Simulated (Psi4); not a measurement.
# AlNH3O (SMILES [NH2][Al][OH]) at ROHF/pcseg-1

Aim: the vertical ionisation energy of AlNH3O at ROHF/pcseg-1, from 2 runs. 

The calculation is run with Psi4 1.11.

11 further runs of the same task are left out: 8 that didn't finish, 3 set aside as unsound or not needed.

## (1) The structure to begin with

The species is AlNH3O (6 atoms), meant as a doublet with charge 0. SMILES: `[NH2][Al][OH]`. The shape is that of a PBE0-D4/def2-TZVP optimisation. This is one conformer, not always the lowest.

Bond lengths: N1–Al2 1.769 Å, Al2–O3 1.705 Å, N1–H4 1.009 Å, N1–H5 1.006 Å, O3–H6 0.956 Å. Angles: N1–Al2–O3 116.1°, Al2–N1–H4 124.1°, Al2–N1–H5 125.0°, Al2–O3–H6 122.8°, H4–N1–H5 110.9°.

## (2) Energy and forces at ROHF/pcseg-1

calc.inp

```
memory 1.6 GB

molecule system {
  0 2
  N     -0.923900     0.240200    -0.760800
  Al     0.595200     0.601300     0.070700
  O      1.194100    -0.618500     1.101200
  H     -1.434300    -0.623600    -0.657200
  H     -1.394700     0.861600    -1.396800
  H      2.005700    -0.525100     1.596800
}

set reference rohf
set scf_type pk

energy_value, wavefunction = gradient('scf/pcseg-1', return_wfn=True)
```

On the command line:

```bash
psi4 calc.inp calc.out -n 1
```

calc.out:

```text
[...]
  Running in c1 symmetry.
[...]
  Nuclear repulsion =   93.731213434316217
[...]
  Multiplicity = 2
[...]
  Nalpha       = 16
  Nbeta        = 15
[...]
    Number of basis functions: 61
[...]
   @ROHF iter   1:  -372.74896890835947   -9.23913e-01   8.54591e-03 DIIS
[...]
   @ROHF iter  11:  -372.97915345138307   -9.54969e-12   5.72642e-09 DIIS
[...]
    Orbital Energies [Eh]
    ---------------------
    Doubly Occupied:
       1A    -58.450214     2A    -20.507735     3A    -15.506740
       4A     -4.885855     5A     -3.208576     6A     -3.208373
       7A     -3.207557     8A     -1.296358     9A     -1.100833
      10A     -0.674439    11A     -0.631695    12A     -0.564163
      13A     -0.516806    14A     -0.490313    15A     -0.394388
    Singly Occupied:
      16A     -0.123523
[...]
  @ROHF Final Energy:  -372.97915345138307
   => Energetics <=
    Nuclear Repulsion Energy =             93.7312134343162171
    One-Electron Energy =                -703.8197080073016423
    Two-Electron Energy =                 237.1093411216023981
    Total Energy =                       -372.9791534513830129
[...]
 Multipole Moments:
 ------------------------------------------------------------------------------------
     Multipole            Electronic (a.u.)      Nuclear  (a.u.)        Total (a.u.)
 ------------------------------------------------------------------------------------
 L = 1.  Multiply by 2.5417464519 to convert [e a0] to [Debye]
 Dipole X            :          2.1619387           -1.9880953            0.1738435
 Dipole Y            :          1.6653790           -1.1262401            0.5391389
 Dipole Z            :          0.5893765           -0.7510462           -0.1616697
 Magnitude           :                                                    0.5890920
[...]
  -Total Gradient:
     Atom            X                  Y                   Z
    ------   -----------------  -----------------  -----------------
       1        0.005278980036     0.001052403512     0.002995130076
       2        0.000378574110    -0.001617398031     0.001087598932
       3       -0.014280813681    -0.002460959425    -0.008298804237
       4       -0.002169053366    -0.006108185044     0.001697102779
       5       -0.001404342872     0.005335010442    -0.003693242423
       6        0.012196655774     0.003799128545     0.006212214873
[...]
```

It took 2.8 s on 1 thread of Intel Xeon 6975P-C (Granite Rapids), shared host; peak memory 0.2 GiB.

## (3) The singlet cation at the same level

input.in

```
memory 1.6 GB

molecule {
  1 1
  N
  Al 1 1.769025
  O 2 1.705439 1 116.07671
  H 1 1.008658 2 124.12916 3 -0.00199
  H 1 1.006125 4 110.91983 2 179.99754
  H 3 0.95553 2 122.80363 1 -179.99891
}

set {
  scf_type pk
}

e = gradient("hf/pcseg-1")
```

On the command line:

```bash
psi4 -i input.in -o input.out -n 1
```

input.out:

```text
[...]
  Running in c1 symmetry.
[...]
  Nuclear repulsion =   93.731226671658803
[...]
  Multiplicity = 1
[...]
  Nalpha       = 15
  Nbeta        = 15
[...]
    Number of basis functions: 61
[...]
   @RHF iter   1:  -372.47434169827432   -6.49285e-01   1.11860e-02 ADIIS/DIIS
[...]
   @RHF iter  12:  -372.68970580911423   -7.67386e-12   7.71028e-09 DIIS
[...]
    Orbital Energies [Eh]
    ---------------------
    Doubly Occupied:
       1A    -58.785611     2A    -20.757837     3A    -15.736121
       4A     -5.212071     5A     -3.535288     6A     -3.534946
       7A     -3.532847     8A     -1.533301     9A     -1.317713
      10A     -0.909529    11A     -0.846211    12A     -0.788765
      13A     -0.737070    14A     -0.726352    15A     -0.612306
[...]
  @RHF Final Energy:  -372.68970580911423
   => Energetics <=
    Nuclear Repulsion Energy =             93.7312266716588027
    One-Electron Energy =                -695.7099261518740150
    Two-Electron Energy =                 229.2889936711010250
    Total Energy =                       -372.6897058091142299
[...]
 Multipole Moments:
 ------------------------------------------------------------------------------------
     Multipole            Electronic (a.u.)      Nuclear  (a.u.)        Total (a.u.)
 ------------------------------------------------------------------------------------
 L = 1.  Multiply by 2.5417464519 to convert [e a0] to [Debye]
 Dipole X            :         -0.0000165            0.0000230            0.0000065
 Dipole Y            :          2.7744705           -0.7350636            2.0394068
 Dipole Z            :          3.3404169           -2.2901287            1.0502882
 Magnitude           :                                                    2.2939672
[...]
  -Total Gradient:
     Atom            X                  Y                   Z
    ------   -----------------  -----------------  -----------------
       1       -0.000000246580    -0.035262214412    -0.024814800668
       2       -0.000000300774     0.064047516460     0.044780948328
       3        0.000000492523    -0.048359876698    -0.020284494485
       4       -0.000000040275     0.002194134153    -0.007291379549
       5        0.000000331331     0.005297416125     0.001803090801
       6       -0.000000236225     0.012083024373     0.005806635574
[...]
```

Run time: 2.3 s. Hardware: 1 thread of Intel Xeon 6975P-C (Granite Rapids), shared host; peak memory 0.22 GiB.

## (4) Summary of results

Level: ROHF/pcseg-1.

| quantity | value |
| --- | --- |
| doublet AlNH3O: total energy | -372.97915 Eh |
| doublet AlNH3O: dipole moment | 1.50 D |
| doublet AlNH3O: largest force on an atom | 0.859 eV/Å |
| singlet cation: total energy | -372.68971 Eh |
| singlet cation: HOMO energy | -16.66 eV |
| singlet cation: LUMO energy | -7.33 eV |
| singlet cation: HOMO–LUMO gap | 9.33 eV |
| singlet cation: largest force on an atom | 4.019 eV/Å |
| vertical ionisation energy (to the singlet cation) | 7.876 eV |

In words: Removing an electron at fixed nuclei costs 7.88 eV (760 kJ/mol). The largest force (doublet AlNH3O) is 0.86 eV/Å: the shape isn't a stationary point for this species at this level. Only the singlet of the ionised species was computed; a triplet could lie lower.
